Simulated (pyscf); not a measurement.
**Routes from O=SiH₂ (SMILES O=[SiH2]) + SiH₄ (SMILES [SiH4])**

Candidate steps break at most two bonds and form at most two. Each was searched with GFN2-xTB (tblite) first. PySCF, gas phase, ωB97X-D3(BJ)/def2-SVP geometries. Energies: ωB97M-D3(BJ)/def2-TZVP, kJ/mol, from the separated reactants, singlet surface; ΔG‡ with ideal gas, 1 atm, RRHO with modes under 100 cm⁻¹ raised to 100, one conformer, R ln 2 for chiral ones without a mode under 150 cm⁻¹.

```
products                                                                type    ΔE‡      ΔE  ΔG‡ 298 K  ΔG‡ 900 K  ν‡ (cm⁻¹)
--------------------------  ------------------------------------------------  -----  ------  ---------  ---------  ---------
H₃Si–O–SiH₃                 addition across a multiple bond or ene-type step  -16.2  -286.7       31.1      114.4       175i
:HSi–O–SiH₃ [singlet] + H₂                       concerted two-bond exchange  160.5   -83.8      194.0      268.9      1307i
```

Row 1: On the reactant side the descent ends in a complex, 30.6 kJ/mol under the separated species and 1.6 kJ/mol under the saddle at ωB97X-D3(BJ)/def2-TZVP. 

Plain bond fissions and candidates not yet searched are not listed, and one of them may be faster. Each barrier is that of the saddle found; lower ones may exist.
